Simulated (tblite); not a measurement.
# triplet C2H3FN2 at 3 levels

Aim: a comparison of 3 runs (GFN2-xTB, IPEA1-xTB, GFN1-xTB) of triplet C2H3FN2. 

The calculation is run with tblite 0.8.0.

## 1. The system as given

The species is C2H3FN2 (8 atoms), meant as a triplet with charge 0. SMILES of the parent species: `FC1N=CN1`. Geometry: relaxed at GFN2-xTB. That shape belongs to the parent species and isn't relaxed for this state.

Bond lengths: F1–C2 1.347 Å, C2–N3 1.467 Å, N3–C4 1.290 Å, C2–N5 1.466 Å, C4–N5 1.374 Å, C2–H6 1.095 Å, C4–H7 1.074 Å, N5–H8 1.007 Å. Some angles: F1–C2–N3 115.5°, F1–C2–N5 113.9°, N3–C2–N5 88.4°, C2–N3–C4 87.1°, N3–C4–N5 100.2°, C2–N5–C4 84.1°, F1–C2–H6 108.4°, N3–C2–H6 115.2°, N5–C2–H6 114.5°, N3–C4–H7 130.7°.

## 2. Energy and gradient at GFN2-xTB (run 1)

job.py

```python
import json
import numpy as np
from ase import Atoms
from ase.units import Bohr
from tblite.ase import TBLite
from ase.units import kcal, mol as mol_
from ase.units import Debye

atoms = Atoms(["F", "C", "N", "C", "N", "H", "H", "H"], positions=Bohr * np.array([
    [-3.499168, -0.733119, 0.263107],
    [-1.245027, 0.156791, 1.044168],
    [0.709554, -1.762056, 1.475479],
    [1.880977, -0.821729, -0.445522],
    [0.324712, 1.183743, -0.994809],
    [-1.566016, 1.458396, 2.620464],
    [3.664028, -1.315476, -1.280346],
    [-0.269059, 1.833450, -2.682542],
]))
start = atoms.get_positions()

atoms.calc = TBLite(
    method="GFN2-xTB",
    multiplicity=3,
    accuracy=0.1,
    spin_polarization=1.0,
)
print(f"Potential energy: {atoms.get_potential_energy() / (kcal / mol_):.6f} kcal/mol")
print(f"Dipole: {np.linalg.norm(atoms.get_dipole_moment()) / Debye:.4f} D")
print("Charges:", np.round(atoms.get_charges(), 4))
print("Forces (eV/angstrom):")
for a, F in zip(atoms, atoms.get_forces()):
    print(f"{a.symbol:<2} {F[0]:11.6f} {F[1]:11.6f} {F[2]:11.6f}")
json.dump(dict(energy=atoms.get_potential_energy(), forces=atoms.get_forces().tolist(), dipole=atoms.get_dipole_moment().tolist(), charges=atoms.get_charges().tolist(),
               symbols=atoms.get_chemical_symbols(), start=start.tolist(), final=atoms.positions.tolist()), open("results.json", "w"))
```

Launch:

```console
$ python job.py
```

The log of the run:

```text
------------------------------------------------------------
  cycle        total energy    energy error   density error
------------------------------------------------------------
      1     -16.01847604480  -1.6159911E+01   1.7620115E-01
      2     -16.13356315291  -1.1508711E-01   1.1735184E-01
      3     -16.15844575107  -2.4882598E-02   8.1350606E-02
      4     -16.16983981295  -1.1394062E-02   4.2211140E-02
      5     -16.17364898228  -3.8091693E-03   1.8082889E-02
      6     -16.17430433113  -6.5534885E-04   9.8285739E-03
      7     -16.17423136665   7.2964477E-05   8.5088575E-03
      8     -16.17421820142   1.3165233E-05   9.3516699E-03
      9     -16.17441257368  -1.9437226E-04   4.5099278E-03
     10     -16.17444854872  -3.5975041E-05   2.8256519E-03
     11     -16.17447002351  -2.1474790E-05   3.3562288E-04
     12     -16.17446939344   6.3006974E-07   5.5641183E-04
     13     -16.17447020564  -8.1219890E-07   1.1595317E-04
     14     -16.17447023296  -2.7315256E-08   4.5985272E-05
     15     -16.17447023574  -2.7849509E-09   3.0840140E-05
     16     -16.17447023833  -2.5869582E-09   3.2568731E-06
     17     -16.17447023835  -2.4595437E-11   1.0968999E-06
------------------------------------------------------------

 total:                                   0.006 sec
Potential energy: -10149.633310 kcal/mol
Dipole: 2.6456 D
Charges: [-0.2141  0.2965 -0.201   0.0182 -0.1643  0.0557  0.0291  0.1798]
Forces (eV/angstrom):
F    -0.391122   -0.177121   -0.037539
C     0.773142    0.191416    0.697617
N    -5.104718   -1.562619    4.238390
C     6.965252    0.524133   -5.573611
N    -1.537436    1.271485    0.952672
H    -0.176986    0.089101    0.051869
H    -0.118398    0.097447    0.071855
H    -0.409735   -0.433842   -0.401254
```

It took 0.21 s on 1 thread of Intel Xeon at 2.70GHz, shared host.

## 3. Energy and gradient at IPEA1-xTB (run 2)

geom.xyz

```xyz
8

F     -1.851680    -0.387950     0.139230
C     -0.658840     0.082970     0.552550
N      0.375480    -0.932440     0.780790
C      0.995370    -0.434840    -0.235760
N      0.171830     0.626410    -0.526430
H     -0.828700     0.771750     1.386690
H      1.938920    -0.696120    -0.677530
H     -0.142380     0.970220    -1.419540
```

job.py

```python
# IPEA1-xTB energy and gradient with ASE
import json
import numpy as np
from ase.io import read
from tblite.ase import TBLite
from ase.units import kJ, mol as mol_
from ase.units import Debye

system = read("geom.xyz")
start = system.get_positions()

system.calc = TBLite(
    method="IPEA1-xTB",
    multiplicity=3,
    accuracy=0.1,
    spin_polarization=1.0,
)
print(f"Energy: {system.get_potential_energy() / (kJ / mol_):.6f} kJ/mol")
print(f"Dipole: {np.linalg.norm(system.get_dipole_moment()) / Debye:.4f} D")
for a, q in zip(system, system.get_charges()):
    print(f"{a.symbol}{a.index + 1} {q:+.4f}")
print("Forces (eV/angstrom):")
for a, F in zip(system, system.get_forces()):
    print(f"{a.symbol:<2} {F[0]:11.6f} {F[1]:11.6f} {F[2]:11.6f}")
json.dump(dict(energy=system.get_potential_energy(), forces=system.get_forces().tolist(), dipole=system.get_dipole_moment().tolist(), charges=system.get_charges().tolist(),
               symbols=system.get_chemical_symbols(), start=start.tolist(), final=system.positions.tolist()), open("results.json", "w"))
```

Launch:

```console
$ python job.py
```

The log of the run:

```text
------------------------------------------------------------
  cycle        total energy    energy error   density error
------------------------------------------------------------
      1     -18.41658833192  -1.8608212E+01   4.1294171E-01
      2     -18.25118912553   1.6539921E-01   4.1325466E-01
      3     -19.23425423360  -9.8306511E-01   1.8739043E-01
      4     -19.26973153857  -3.5477305E-02   1.2754680E-01
      5     -19.19731769781   7.2413841E-02   9.2084454E-02
      6     -19.23108018602  -3.3762488E-02   1.0348003E-01
      7     -19.27639941396  -4.5319228E-02   5.9201301E-02
      8     -19.29278428801  -1.6384874E-02   1.6097083E-02
      9     -19.29336493492  -5.8064691E-04   1.2637381E-02
     10     -19.29385687669  -4.9194177E-04   5.6239837E-03
     11     -19.29395768654  -1.0080985E-04   2.2973569E-03
     12     -19.29397148066  -1.3794121E-05   9.1537239E-04
     13     -19.29397357297  -2.0923125E-06   3.2805279E-04
     14     -19.29397275602   8.1695271E-07   5.1074304E-04
     15     -19.29397352884  -7.7281718E-07   2.6966849E-04
     16     -19.29397387282  -3.4397809E-07   4.0414926E-05
     17     -19.29397388053  -7.7117726E-09   2.4012182E-06
     18     -19.29397388053   3.1263880E-13   1.9892715E-06
------------------------------------------------------------

 total:                                   0.009 sec
Energy: -50656.321453 kJ/mol
Dipole: 3.7853 D
F1 -0.1914
C2 +0.2157
N3 -0.2254
C4 +0.0867
N5 -0.1448
H6 +0.0490
H7 +0.0485
H8 +0.1616
Forces (eV/angstrom):
F     0.781205   -0.033312   -0.058784
C    -0.732777    1.306956    1.782796
N    -3.965096   -1.137729    3.322327
C     4.446335    0.256563   -5.975372
N    -0.610481   -0.354922    0.936695
H     0.000683   -0.396801   -0.538930
H     0.255108    0.684756    0.572529
H    -0.174976   -0.325511   -0.041260
```

It took 0.83 s on 1 thread of Intel Xeon at 2.70GHz, shared host.

## 4. Energy and gradient at GFN1-xTB (run 3)

geom.xyz, as its differences from that of step 3:

```diff
@@ -1,3 +1,3 @@
 8
-
+start geometry
 F     -1.851680    -0.387950     0.139230
```

job.py

```python
import json
import numpy as np
from tblite.interface import Calculator
from tblite.interface import symbols_to_numbers

symbols = list(map(str, np.loadtxt("geom.xyz", skiprows=2, usecols=0, dtype=str, ndmin=1)))
numbers = np.array(symbols_to_numbers(symbols))
positions = np.loadtxt("geom.xyz", skiprows=2, usecols=(1, 2, 3), ndmin=2) / 0.529177210903

xtb = Calculator("GFN1-xTB", numbers, positions, charge=0, uhf=2)
xtb.set("accuracy", 0.1)
xtb.add("spin-polarization", 1.0)
wfn = xtb.singlepoint()

print(f"E(total): {wfn.get('energy'):.8f} Eh")
eps = np.atleast_2d(wfn.get("orbital-energies")) * 27.211386
occ = np.atleast_2d(wfn.get("orbital-occupations"))
filled = occ.sum(axis=0) if eps.shape[0] == 1 else occ[0]
homo = np.nonzero(filled > 0.5)[0].max()
print("  MO   occupation   energy/eV")
for i in range(max(0, homo - 4), min(eps.shape[1], homo + 5)):
    print(f"{i + 1:4d} {filled[i]:10.4f} {eps[0, i]:12.4f}")
mu = wfn.get("dipole") * 2.541746
print(f"|mu|: {np.linalg.norm(mu):.4f} D, components " + " ".join(f"{c:.4f}" for c in mu))
q = wfn.get("charges")
g = wfn.get("gradient")
print("atom     charge      dE/dx        dE/dy        dE/dz   (Eh/bohr)")
for i, s in enumerate(symbols):
    print(f"{s:<2}{i + 1:<3} {q[i]:9.4f} {g[i, 0]:12.7f} {g[i, 1]:12.7f} {g[i, 2]:12.7f}")
print(f"gradient norm {np.linalg.norm(g):.6f} Eh/bohr")
out = {k: np.asarray(wfn.get(k)).tolist() for k in ("energy", "gradient", "charges", "dipole", "orbital-energies", "orbital-occupations")}
out.update(symbols=symbols, positions=(positions * 0.529177210903).tolist())
json.dump(out, open("results.json", "w"))
```

Launch:

```console
$ python job.py
```

The log of the run:

```text
------------------------------------------------------------
  cycle        total energy    energy error   density error
------------------------------------------------------------
      1     -16.97611087325  -1.7108354E+01   4.9255825E-01
      2     -17.15421157063  -1.7810070E-01   2.8994092E-01
      3     -17.16025160252  -6.0400319E-03   1.4401479E-01
      4     -17.16790538402  -7.6537815E-03   3.9943569E-02
      5     -17.16910504180  -1.1996578E-03   8.1934225E-03
      6     -17.16913148203  -2.6440227E-05   3.3769204E-03
      7     -17.16913510589  -3.6238604E-06   1.2519365E-03
      8     -17.16913606036  -9.5447673E-07   3.3411495E-04
      9     -17.16913614142  -8.1053262E-08   1.4838946E-04
     10     -17.16913615402  -1.2607977E-08   4.3539367E-05
     11     -17.16913615475  -7.2547124E-10   1.3360873E-05
     12     -17.16913615495  -1.9626256E-10   3.0906478E-06
     13     -17.16913615494   7.1906925E-12   2.2918416E-06
     14     -17.16913615495  -1.3102408E-11   2.1883572E-07
------------------------------------------------------------

 total:                                   0.006 sec
E(total): -17.16913615 Eh
  MO   occupation   energy/eV
  11     1.0000     -14.2676
  12     1.0000     -13.3538
  13     1.0000     -12.7766
  14     1.0000     -12.2154
  15     1.0000      -7.3915
  16     0.0000      -3.6028
  17     0.0000      -3.3218
  18     0.0000      -2.4391
  19     0.0000      -0.7355
|mu|: 3.7456 D, components 0.1090 3.1936 -1.9541
atom     charge      dE/dx        dE/dy        dE/dz   (Eh/bohr)
F 1     -0.2649    0.0016849    0.0031631    0.0035207
C 2      0.4493   -0.0099416   -0.0123462   -0.0194693
N 3     -0.3289    0.1042974    0.0474251   -0.1027518
C 4      0.1199   -0.1283026   -0.0287692    0.1266821
N 5     -0.2843    0.0262730   -0.0109249   -0.0129047
H 6      0.0442    0.0037257   -0.0016767   -0.0008627
H 7      0.0223   -0.0040577   -0.0024808    0.0000194
H 8      0.2424    0.0063209    0.0056096    0.0057664
gradient norm 0.242485 Eh/bohr
```

Run time: 0.17 s. Hardware: 1 thread of Intel Xeon at 2.70GHz, shared host.

## 5. All runs side by side

```csv
run,level,energy (Eh),dipole moment (D),largest force (eV/Å),wall time
1,GFN2-xTB,-16.174470,2.65,8.936,0.21 s
2,IPEA1-xTB,-19.293974,3.79,7.453,0.83 s
3,GFN1-xTB,-17.169136,3.75,9.389,0.17 s
```

## 6. Results

```
                       quantity         value
            run 3: total energy  -17.16914 Eh
           run 3: dipole moment        3.75 D
    run 3: HOMO energy (α spin)      -7.39 eV
    run 3: LUMO energy (α spin)      -3.60 eV
run 3: largest force on an atom    9.389 eV/Å
```

In words: The dipole moment runs from 2.65 D (GFN2-xTB) to 3.79 D (IPEA1-xTB). All runs together took 1.2 s, the longest 0.83 s.
